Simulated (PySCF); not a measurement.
PySCF input:

```python
from pyscf import gto, scf, dft

mol = gto.M(
    atom='''
    C     0.00439699    0.00529408    0.50425813
    F    -0.01696785    1.10243765   -0.30214647
    F     0.01189880   -1.10854091   -0.27918568
    H    -0.90251824   -0.00024261    1.11129806
    H     0.92175780    0.02340746    1.09514257
    ''',
    basis='def2-tzvpd',
    charge=0,
    spin=0,
    verbose=4,
)

mf = dft.RKS(mol, xc='bp86').density_fit(auxbasis='def2-universal-jkfit')
mf.grids.level = 3
mf.conv_tol = 1e-9
mf.max_cycle = 100
mf.max_memory = 1500
mf.kernel()
if not mf.converged:
    mf = mf.newton()
    mf.kernel(mf.make_rdm1())
mf.analyze()
```

**Question.** What final total energy does it print?

**Answer.** -239.09268 Eh (BP86/def2-TZVPD).
